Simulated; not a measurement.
Compare A (`CC(C)C=O`) with its isomer B (`CC1(C)CO1`).

Isolated molecules relaxed with PBE0-D4/def2-TZVP; ΔE leaves out vibrations. CCSD(T)/CBS adds triple-zeta CCSD(T) − MP2 to the extrapolated MP2 energy (def2 sets, frozen cores). Functionals use def2-TZVPP. B3LYP here is the variant with VWN-RPA as its local correlation; programs differ in this. Each species was taken in one conformer, which may not be the lowest.

A:

Z-matrix (Å, degrees):
```
C
C 1 1.527
H 1 1.093 2 110.7
H 1 1.091 2 110.5 3 119.5
H 1 1.093 2 111.7 3 -120.5
C 2 1.515 1 113.1 3 -58.1
C 2 1.505 1 109.1 3 67.8
H 2 1.101 1 107.4 3 -179.3
H 6 1.092 2 110.6 1 60.5
H 6 1.092 2 110.6 1 -59.4
H 6 1.091 2 111.3 1 179.7
O 7 1.200 2 125.4 1 -126.5
H 7 1.114 2 114.3 1 53.1
```

B:

Z-matrix (Å, degrees):
```
C
C 1 1.502
H 1 1.093 2 110.7
H 1 1.091 2 110.7 3 120.7
H 1 1.093 2 110.3 3 -119.4
C 2 1.501 1 116.0 3 61.1
C 2 1.461 1 119.7 3 -94.8
O 2 1.427 1 114.7 3 -161.6
H 6 1.091 2 110.7 1 178.2
H 6 1.093 2 110.8 1 -61.1
H 6 1.093 2 110.3 1 58.3
H 7 1.088 2 119.6 1 153.9
H 7 1.088 2 119.6 1 1.1
```

Q: Which is lower in electronic energy at CCSD(T)/CBS, and by how much? (Best estimate.)

A: Computed: A, by 18.2 kcal/mol.

Q: Give E(B) − E(A) in kcal/mol with PBE-D4, PBE0-D4, CCSD/def2-TZVPP, B3LYP-D4, MP2/def2-TZVPP, r2SCAN-D4, HF/def2-TZVPP. (Best estimate.)

A: the program gave: PBE-D4 16.4, PBE0-D4 15.9, CCSD/def2-TZVPP 18.8, B3LYP-D4 19.7, MP2/def2-TZVPP 17.4, r2SCAN-D4 16.7, HF/def2-TZVPP 22.6. None reverses the order clearly.

Largest T1 diagnostic: 0.012.

In def2-TZVPP, CCSD(T) changes the Hartree–Fock value by −3.9 kcal/mol (the triples alone add −0.2 kcal/mol) and MP2 changes it by −5.1 kcal/mol.

Wall times of runs on species here (13 atoms): PBE-D4/def2-TZVPP single point (2 runs), 2 to 2.4 s each; PBE0-D4/def2-TZVPP single point (2 runs), 2.1 to 2.3 s each; B3LYP-D4/def2-TZVPP single point (2 runs), 3.4 to 4.3 s each; PBE0-D4/def2-TZVP relaxation (2 runs), 15 to 29 s each; PBE0-D4/def2-TZVP vibrational analysis, 2.2 min; CCSD(T)/def2-TZVPP single point (2 runs), 1.7 to 2.7 min each. They ran on 4 threads of Arm Neoverse V2 or Intel Xeon Platinum 8375C. The hosts were shared with other jobs. The program was a development build.
